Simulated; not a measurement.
Candidate structures of TiO2, relaxed level by level: TiO2 (C2/m, No. 12, 12 atoms in the cell; start mp-554278; the measured metastable phase TiO2(B)); TiO2 (P4₂/mnm, No. 136, 12 atoms in the cell; start mp-1041565; rutile in a doubled cell); anatase TiO2 (metastable phase). Levels: LDA (plane waves, PAW), PBEsol (PAW), r²SCAN (PAW), r²SCAN+rVV10 (PAW).

Question: Rank the structures in energy at 0 K, level by level.

Answer: Lowest: LDA, anatase (within 10 meV/atom of TiO2(B), too close to call); PBEsol, anatase (within 10 meV/atom of TiO2(B), too close to call); r²SCAN, anatase (within 10 meV/atom of TiO2(B), too close to call); r²SCAN+rVV10, anatase (within 10 meV/atom of rutile and of TiO2(B), too close to call). Energies above the lowest of these candidates, meV/atom:

```
structure                                                                                                             LDA  PBEsol  r²SCAN  r²SCAN+rVV10
--------------------------------------------------------------------------------------------------------------------  ---  ------  ------  ------------
anatase TiO2 (metastable phase)                                                                                         0       0       0             0
TiO2 (C2/m, No. 12, 12 atoms in the cell; start mp-554278; the measured metastable phase TiO2(B))                       7       1       1             6
TiO2 (P4₂/mnm, No. 136, 12 atoms in the cell; start mp-1041565; rutile)                                                12      21      14             2
```

In measurement rutile is the stable phase; anatase and TiO2(B) are metastable.

Static-lattice energies, without zero-point motion; other structures than these can lie lower.

Note: the relaxation could not lower the start's symmetry, so the cell can be a saddle point above a distorted one.

A start named mp-… is a Materials Project structure, which need not be a measured phase.
